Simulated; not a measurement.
Input file for the program: R-PBE/def2-TZVPPD on CH4 (SMILES C) with ghost functions, monomers drawn apart or pushed together. Files ending in .json are basis or fitting sets from the Basis Set Exchange.

Input:
```yaml
crystal:
  periodic: [false, false, false]
  atoms:
    - {symbol: C, position_ang: [0.56080811, 0.42027326, 4.75610484]}
    - {symbol: H, position_ang: [-0.45604084, 0.32366593, 4.37843348]}
    - {symbol: H, position_ang: [0.97306707, -0.56910011, 4.94743139]}
    - {symbol: H, position_ang: [1.17575458, 0.93232111, 4.01731115]}
    - {symbol: H, position_ang: [0.54971958, 0.99686533, 5.67993847]}
basis:
  gaussian:
    orbitals: def2-TZVPPD.json
    ghost_atoms:
      - {symbol: Ge, position_ang: [-0.18822438, -1.40850771, 0.65348644]}
      - {symbol: Ge, position_ang: [-0.36985753, 0.98919005, 0.25952059]}
      - {symbol: H, position_ang: [0.16948168, -2.13197227, -0.65748595]}
      - {symbol: H, position_ang: [-1.52506734, -1.97019722, 1.16954011]}
      - {symbol: H, position_ang: [0.90448815, -1.71286358, 1.69103819]}
      - {symbol: H, position_ang: [1.02862300, 1.61726476, 0.12085287]}
      - {symbol: H, position_ang: [-1.10313402, 1.68200210, 1.42010308]}
      - {symbol: H, position_ang: [-1.15310441, 1.25490308, -1.03893994]}
hamiltonian:
  xc: {name: PBE}
scf: {lower_state_search: off}
```

It printed:

```
WARN dft: RAYON_NUM_THREADS=1 ignored (pool sized by the plan → 1); use --threads N
Functional definition: PBE
these checks for a lower state are left out or cut short: stability, starts, cluster_reference, orbital_swaps, neighbouring_geometries, increment
integrals: 0.31 GiB planned
1458 factors; their error is unknown
mean field: 1.82 GiB planned
mean field evaluation 1: about -1093.6164 eV, gradient 5.8e1 eV
mean field evaluation 2: about -1085.3649 eV, gradient 7.3e1 eV
mean field evaluation 4: about -1101.1063 eV, gradient 2.4e-1 eV
mean field evaluation 8: about -1101.0901 eV, gradient 4.4e-1 eV
mean field -1101.09027455 eV, -40.4643212441 hartree, gradient 5.4e-6 eV, S^2 0.000000; 0 other end points of the search recorded, 0 dependent functions left out
reference -1101.09030902 eV, -40.4643225105 hartree; 5, 5 occupied and 310, 310 virtual orbitals, 1458 factors
Total energy: -1101.09030902 eV, -40.4643225105 hartree
Checks for a lower state left out: stability, starts, cluster_reference, orbital_swaps, neighbouring_geometries, increment
```

Self-consistency was reached.

Cost: very roughly 3 core-seconds.
